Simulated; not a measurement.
Two isomers of C2H2FN: A = `N#CCF`, B = `NC#CF`.

Program: an electronic-structure code. Geometries: PBE0-D4/def2-TZVP. ΔE: electronic, gas phase. CCSD(T)/CBS is the MP2 limit (def2-TZVPP, def2-QZVPP) plus CCSD(T) − MP2 in def2-TZVPP, frozen cores. DFT in def2-TZVPP. One conformer a species, not always the lowest.

Q: Which is lower in electronic energy at CCSD(T)/CBS, and by how much? (Estimate.)

A: Computed: A, by 51.1 kcal/mol.

Q: Give E(B) − E(A) in kcal/mol with BLYP-D4, ωB97M-V, CCSD(T)/def2-SVP, PBE-D4, CCSD/def2-TZVPP, CCSD(T)/def2-TZVPP, HF/def2-TZVPP. (Best estimate.)

A: The calculation gave: BLYP-D4 48.6, ωB97M-V 49.4, CCSD(T)/def2-SVP 53.7, PBE-D4 45.4, CCSD/def2-TZVPP 53.3, CCSD(T)/def2-TZVPP 53.2, HF/def2-TZVPP 55.1. None reverses the order clearly.

Q: Does the order hold for the free energy at 298.15 K (harmonic terms from PBE0-D4)? (An estimate is asked.)

A: Computed: Yes: G(B) − G(A) = +50.7 kcal/mol, for one conformer each.

Largest T1 diagnostic: 0.013.

In def2-TZVPP, CCSD(T) changes the Hartree–Fock value by −1.8 kcal/mol (the triples alone add −0.1 kcal/mol) and MP2 changes it by −1.9 kcal/mol. Leaving LDA and LC-ωPBE aside and taking each functional with its dispersion term where it has one, the values, not all of them listed here, spread over 5.6 kcal/mol, from PBE-D4 to B2PLYP. LDA lies −7.0 kcal/mol from PBE without D4.

Wall times of runs on species here (6 atoms): BLYP-D4/def2-TZVPP single point (2 runs), 0.65 to 0.95 s each; PBE-D4/def2-TZVPP single point (2 runs), 0.85 to 1.1 s each; MP2/def2-QZVPP single point (2 runs), 5.5 to 8 s each; PBE0-D4/def2-TZVP vibrational analysis (2 runs), 23 to 45 s each. They ran on 2 threads of Intel Xeon 6975P-C (where recorded). Some hosts were shared, and the program was a development build.
